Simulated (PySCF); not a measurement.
C$_{4}$H$_{6}$, SMILES `C=C1CC1`, neutral singlet in the gas phase.

Z-matrix (Å, degrees):
```
C
C 1 1.3106
H 2 1.0827 1 121.27
H 2 1.0827 3 117.46 1 -180.00
C 1 1.4582 2 148.38 3 -179.99
H 5 1.0829 1 118.69 2 73.42
H 5 1.0829 6 114.44 1 148.19
C 1 1.4582 2 148.38 3 0.00
H 8 1.0829 1 118.69 2 -73.42
H 8 1.0829 9 114.44 1 -148.19
```
Charge 0, spin multiplicity 1.

All levels are single points at this geometry (CAM-B3LYP-D3(BJ)/def2-TZVP); Pople sets use spherical d functions. Orbital energies aren't observables, and empty levels follow the basis.

| level | HOMO (eV) | LUMO (eV) | gap (eV) | dipole (D) | vertical IE, Delta-SCF (eV) |
|---|---|---|---|---|---|
| CAM-B3LYP-D3(BJ)/def2-TZVP in PySCF | -8.78 | 1.28 | 10.07 | 0.45 | 9.74 |
| B3LYP/6-311+G** in PySCF | -7.23 | -0.25 | 6.98 | 0.46 | – |
| BP86/6-31G* in PySCF | -6.04 | -0.43 | 5.61 | 0.44 | – |
| PBE/6-31G* in PySCF | -5.95 | -0.35 | 5.61 | 0.43 | 9.52 |
| SVWN5/6-31G* in PySCF | -6.07 | -0.50 | 5.57 | 0.46 | 9.76 |
| HF/STO-3G in PySCF | -8.56 | 8.41 | 16.97 | 0.20 | – |
